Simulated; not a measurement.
**C2H4Si: harmonic frequencies at the relaxed geometry**

At which frequencies does C2H4Si vibrate? Wanted for C2H4Si: harmonic frequencies at the relaxed geometry. SMILES: C1=C[SiH2]1.

Program: the Python package of the program. Level of theory: B3LYP/def2-SVP. These are calculated values, not measurements.

### Step 1. The system

Bond lengths: C1–C2 1.277 Å, C1–Si3 1.724 Å, C2–Si3 1.746 Å, C1–H4 1.024 Å, C2–H5 1.086 Å, Si3–H6 1.490 Å, Si3–H7 1.517 Å. Angles: C1–C2–Si3 67.5°, C1–C2–H5 140.7°, Si3–C2–H5 151.7°, C2–C1–Si3 69.3°, C2–C1–H4 140.5°, Si3–C1–H4 149.4°, C1–Si3–C2 43.2°, C1–Si3–H6 115.6°, C1–Si3–H7 110.9°, C2–Si3–H6 120.6°, C2–Si3–H7 118.8°, H6–Si3–H7 120.3°.

No structure file is read: the coordinates are typed or built in the script.

### Step 2. The code

Input file c2h4si_freq.py:

```python
import dft as az
from ase import Atoms
from ase.thermochemistry import IdealGasThermo
import numpy as np


def main() -> None:
    geometry_ang = [
        ('C', (-0.7511, -0.4583, -0.2203)),
        ('C', (0.2996, -0.2774, -0.9232)),
        ('Si', (0.4169, 0.4598, 0.6548)),
        ('H', (-1.7064, -0.8165, -0.3059)),
        ('H', (0.7141, -0.5271, -1.895)),
        ('H', (0.0923, 1.9019, 0.8441)),
        ('H', (0.9958, -0.3504, 1.7998)),
    ]
    mol = az.Crystal.molecule()
    for symbol, xyz in geometry_ang:
        mol = mol.atom(symbol, xyz)

    calculation = mol.calculation().basis(gaussian='def2-SVP').functional('b3lyp').scf(lower_state_search='light')
    symbols = [site.symbol for site in mol.cartesian_sites]
    start = np.array([site.position_ang for site in mol.cartesian_sites], dtype=float)
    def progress(event):
        if event['event'] == 'relax_step':
            row = event['data']
            print(f'step {row["step"]:3d}  E = {row["lagrangian_ev"]:.6f} eV  max force {row["allowed_force_max_ev_ang"]:.4f} eV/A')


    data = calculation.relax(force_tolerance=0.003).session().plan().execute(on_event=progress).report
    end = np.array(data['positions_ang'])

    print('bond        before    after (A)')
    for i, j in [(0, 1), (0, 2), (0, 3), (1, 2), (1, 4), (2, 5), (2, 6)]:
        d0, d1 = (np.linalg.norm(xyz[i] - xyz[j]) for xyz in (start, end))
        print(f'{symbols[i]}{i}-{symbols[j]}{j}'.ljust(10), f'{d0:8.4f} {d1:8.4f}')

    minimum = az.Crystal.molecule()
    for symbol, xyz in zip(symbols, end):
        minimum = minimum.atom(symbol, xyz.tolist())
    vibrating = (
        minimum.calculation()
        .basis(gaussian='def2-SVP')
        .functional('b3lyp')
        .scf(lower_state_search='light')
        .phonons(temperatures=(298.15, 498.15, 100))
    )
    vib = vibrating.run(threads=1).report['vibrations']
    sums = vib['harmonic_sums']
    modes = [m['omega_inv_cm'] for m in sums['modes_at_gamma'] if m['rigid_motion'] == 'no']
    print('frequencies (1/cm):', ' '.join(f'{w:.0f}' for w in modes))
    print('imaginary modes:', sum(w < 0 for w in modes), ' zero-point energy:', round(sums['zero_point_energy_ev'], 4), 'eV')
    gas = IdealGasThermo(vib_energies=[w / 8065.544 for w in modes if w > 0], geometry='linear' if len(modes) == 3 * len(symbols) - 5 else 'nonlinear',
                         atoms=Atoms(symbols, positions=end), symmetrynumber=1, spin=0.0)
    print(f'H(298 K) - E = {gas.get_enthalpy(298.15, verbose=False):.4f} eV')
    print(f'S(298 K, 1 bar) = {96485.33 * gas.get_entropy(298.15, 1e5, verbose=False):.1f} J/(mol K) with symmetry number 1')


if __name__ == '__main__':
    main()
```

### Step 3. What the engine is handed

The engine receives this input (first run):

```yaml
crystal:
  periodic: [false, false, false]
  atoms:
    - { symbol: C, position_ang: [-0.7511, -0.4583, -0.2203] }
    - { symbol: C, position_ang: [0.2996, -0.2774, -0.9232] }
    - { symbol: Si, position_ang: [0.4169, 0.4598, 0.6548] }
    - { symbol: H, position_ang: [-1.7064, -0.8165, -0.3059] }
    - { symbol: H, position_ang: [0.7141, -0.5271, -1.895] }
    - { symbol: H, position_ang: [0.0923, 1.9019, 0.8441] }
    - { symbol: H, position_ang: [0.9958, -0.3504, 1.7998] }
basis:
  gaussian:
    orbitals: def2-SVP
hamiltonian:
  xc: b3lyp
scf:
  lower_state_search: light
relax:
  f_tol: 0.003
```

### Step 4. Running it

The run is started by

```sh
> python c2h4si_freq.py
```

What it wrote:

```text
step   1  E = -10010.448160 eV  max force 3.4084 eV/A
step   2  E = -10010.952277 eV  max force 1.6935 eV/A
step   3  E = -10011.020893 eV  max force 0.7235 eV/A
step   4  E = -10011.036635 eV  max force 0.2091 eV/A
step   5  E = -10011.038768 eV  max force 0.0551 eV/A
step   6  E = -10011.038883 eV  max force 0.0082 eV/A
step   7  E = -10011.038893 eV  max force 0.0022 eV/A
bond        before    after (A)
C0-C1        1.2770   1.3369
C0-Si2       1.7242   1.8277
C0-H3        1.0238   1.0938
C1-Si2       1.7457   1.8278
C1-H4        1.0856   1.0938
Si2-H5       1.4903   1.4875
Si2-H6       1.5174   1.4875
frequencies (1/cm): 582 598 647 704 707 783 911 978 995 1120 1566 2234 2239 3172 3198
imaginary modes: 0  zero-point energy: 1.2667 eV
H(298 K) - E = 1.3948 eV
S(298 K, 1 bar) = 263.9 J/(mol K) with symmetry number 1
```

Run time: 63 s. Hardware: 1 thread of Arm Neoverse V1, shared host; peak memory 0.24 GiB.

### Step 5. What changed from run to run

The engine's inputs for the other runs:

Run 2, against run 1:

```diff
@@ -4,7 +4,7 @@
-    - { symbol: C, position_ang: [-0.7511, -0.4583, -0.2203] }
-    - { symbol: C, position_ang: [0.2996, -0.2774, -0.9232] }
-    - { symbol: Si, position_ang: [0.4169, 0.4598, 0.6548] }
-    - { symbol: H, position_ang: [-1.7064, -0.8165, -0.3059] }
-    - { symbol: H, position_ang: [0.7141, -0.5271, -1.895] }
-    - { symbol: H, position_ang: [0.0923, 1.9019, 0.8441] }
-    - { symbol: H, position_ang: [0.9958, -0.3504, 1.7998] }
+    - { symbol: C, position_ang: [-0.8476938210415746, -0.4695466292703986, -0.2681874512630003] }
+    - { symbol: C, position_ang: [0.29941671291747174, -0.2860725197577591, -0.9298591411471914] }
+    - { symbol: Si, position_ang: [0.365120145099938, 0.4541037735962807, 0.7400822777447329] }
+    - { symbol: H, position_ang: [-1.8101287246316171, -0.9476900567225416, -0.47201974872692753] }
+    - { symbol: H, position_ang: [0.6939195188920061, -0.5471061723956927, -1.9161231448573524] }
+    - { symbol: H, position_ang: [0.2506559296929809, 1.9225496621890314, 0.9478841526616116] }
+    - { symbol: H, position_ang: [1.1099102390707947, -0.19423805763892013, 1.8525230555881271] }
@@ -18,2 +18,5 @@
-relax:
-  f_tol: 0.003
+phonons:
+  temperatures:
+    t_min: 298.15
+    t_max: 498.15
+    t_step: 100.0
```

Lines on the test bed's own set-up are left out of the output.

### Step 6. Run by run

The 2 runs, in the order started:

```
run  kind of run  energy from run 2 (eV)  SCF cycles in all  CPU time (s)
  1   relaxation                  0.0000                 60            13
  2      phonons                  0.0000                250            49
```

### Step 7. How the relaxation of run 1 went

Step by step:

```
step  E - E(step 1) (eV)  largest force component (eV/Å)
   1              0.0000                          3.4084
   2             -0.5041                          1.6935
   3             -0.5727                          0.7235
   4             -0.5885                          0.2091
   5             -0.5906                          0.0551
   6             -0.5907                          0.0082
   7             -0.5907                          0.0022
```

Step 1 is the start.

Before: Bond lengths: C1–C2 1.277 Å, C1–Si3 1.724 Å, C2–Si3 1.746 Å, C1–H4 1.024 Å, C2–H5 1.086 Å, Si3–H6 1.490 Å, Si3–H7 1.517 Å. Angles: C1–C2–Si3 67.5°, C1–C2–H5 140.7°, Si3–C2–H5 151.7°, C2–C1–Si3 69.3°, C2–C1–H4 140.5°, Si3–C1–H4 149.4°, C1–Si3–C2 43.2°, C1–Si3–H6 115.6°, C1–Si3–H7 110.9°, C2–Si3–H6 120.6°, C2–Si3–H7 118.8°, H6–Si3–H7 120.3°.

After: Bond lengths: C1–C2 1.337 Å, C1–Si3 1.828 Å, C2–Si3 1.828 Å, C1–H4 1.094 Å, C2–H5 1.094 Å, Si3–H6 1.487 Å, Si3–H7 1.487 Å. Angles: C1–C2–Si3 68.5°, C1–C2–H5 136.3°, Si3–C2–H5 155.2°, C2–C1–Si3 68.6°, C2–C1–H4 136.3°, Si3–C1–H4 155.2°, C1–Si3–C2 42.9°, C1–Si3–H6 121.7°, C1–Si3–H7 121.6°, C2–Si3–H6 121.6°, C2–Si3–H7 121.7°, H6–Si3–H7 111.4°.

### Step 8. Vibrations

Frequencies (cm⁻¹; negative: imaginary): 582, 598, 647, 704, 707, 783, 911, 978, 995, 1120, 1566, 2234, 2239, 3172, 3198.

### Step 9. Summary of results

| quantity | value |
| --- | --- |
| runs compared | 2 |
| moves of the relaxation of run 1 | 6 |
| energy gained in run 1 | 0.591 eV |
| last largest force component of run 1 | 0.0022 eV/Å |
| highest frequency | 3198 cm⁻¹ |
| imaginary modes | 0 |
| zero-point energy | 1.267 eV |

Run 1: After 6 moves the largest shift is 0.236 Å, of atom 4 (H). All frequencies are real, so the geometry is a minimum. The values are harmonic; measured fundamentals also hold anharmonic shifts, mostly downward for stretches. Reading the output:
- The frequencies are harmonic and unscaled, in a modest basis. The result belongs to the one conformer reached from this start, and soft torsions count as harmonic oscillators.
- b3lyp holds the VWN-RPA fit, as in Gaussian; the form of ORCA and Turbomole is b3lyp5.
- The entropy takes a symmetry number of 1; a symmetric molecule's is lower by R ln(sigma).
